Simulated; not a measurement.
System: sum formula SiN3H5F (charge 0, doublet). It need not be the lowest isomer of its formula. SMILES: F[Si](N)(N)[NH]
Structure (B3LYP-D3(BJ)/def2-TZVP minimum search):
```xyz
10

Si     0.0386    -0.0061     0.0172
F     -0.1452    -0.7393     1.4292
N      1.5560    -0.5818    -0.5980
N     -0.0243     1.6930     0.1123
N     -1.2717    -0.5499    -0.9276
H      2.0217     0.0365    -1.2641
H     -0.8224     2.1580     0.5178
H      0.8163     2.2340     0.2360
H     -1.4955    -0.1076    -1.8041
H     -1.5738    -1.5107    -0.8962
```
Charge 0, spin multiplicity 2.


Quantity: enthalpy of formation at 298 K (from the atomisation energy, B3LYP-D3(BJ)/def2-TZVP harmonic zero-point and thermal terms from the program, and the atoms' enthalpies of formation in the G2/97 table, which holds older values for B and Si; no spin-orbit terms, and no core term in the frozen-core levels), in kcal/mol. Cores are frozen in the correlated levels unless marked. Open shells are spin-unrestricted. Spin-orbit coupling is left out. Non-relativistic. The coupled-cluster limit lacks core correlation, which all-electron functionals hold. Basis-set limits of correlation are two-point, X^-3; Hartree-Fock from the larger set. The bracket is a focal-point correction in the basis named.

```csv
level,program,enthalpy of formation at 298 K (kcal/mol),minus last row
PBE/def2-TZVPD,unnamed code,-118.6,-13.2
B3LYP-D4/def2-TZVPD,unnamed code + dftd4,-108.9,-3.5
PBE0/def2-TZVPD,unnamed code,-94.9,10.5
HSE06-D3(BJ)/def2-TZVPD,unnamed code + dftd3,-99.0,6.4
RPA@PBE/cc-pV(T+d)Z,unnamed code,-40.8,64.6
CCSD/6-31G,unnamed code,123.3,228.7
"RI-MP2/CBS(cc-pV(T+d)Z,cc-pV(Q+d)Z)+[CCSD(T)-MP2]/cc-pV(T+d)Z",unnamed code,-105.4,0.0
```
